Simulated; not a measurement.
Reactions of C$_{5}$H$_{10}$O, SMILES `CC(C)=C(C)O`.

Computed with an electronic-structure code on PBE0-D4/def2-TZVP structures; ΔE is electronic, products minus reactants. CCSD(T)/CBS is the MP2 limit (def2-TZVPP, def2-QZVPP) plus CCSD(T) − MP2 in def2-TZVPP, frozen cores. This one scheme is used for every species, atoms too. DFT in def2-TZVPP. No spin–orbit coupling; open shells (•) take unrestricted orbitals. Spin–orbit coupling would lower the free atoms: a little for C, O. One conformer a species, not always the lowest.

```
                                    reaction  CCSD(T)/CBS(def2) (kJ/mol)
           `CC(C)=C(C)O` → 5 C• + 10 H• + O•                        6512
`CC(C)=C(C)O` + HCl → `C/C(O)=C(\C)Cl` + CH₄                          -3
   `CC(C)=C(C)O` + CH₄ → `CC(C)=C(C)C` + H₂O                           ?
                  `CC(C)=C(C)O` → `C1CCOCC1`                           ?
                 `CC(C)=C(C)O` → `C=COC(C)C`                          42
       `CC(C)=C(C)O` + H₂ → `CC=C(C)C` + H₂O                         -84
```

Fill in the missing values. (Estimate.)

Computed: `CC(C)=C(C)O` + CH₄ → `CC(C)=C(C)C` + H₂O: -3.6 kJ/mol; `CC(C)=C(C)O` → `C1CCOCC1`: -15.5 kJ/mol.

Largest T1 diagnostic: 0.012, for `C=COC(C)C`.

Wall times of runs on species here (2 to 18 atoms): CCSD(T)/def2-QZVPP single point (4 runs), 0.15 to 4.8 s each on 2 threads; CCSD(T)/def2-TZVPP single point (10 runs), 0.1 s to 13 min each on 2 to 4 threads, plus one NVIDIA H100 GPU for 5 of the runs. They ran on AMD EPYC 7R13 or Arm Neoverse V1 (where recorded). Some hosts and some GPUs were shared, and the program was a development build.
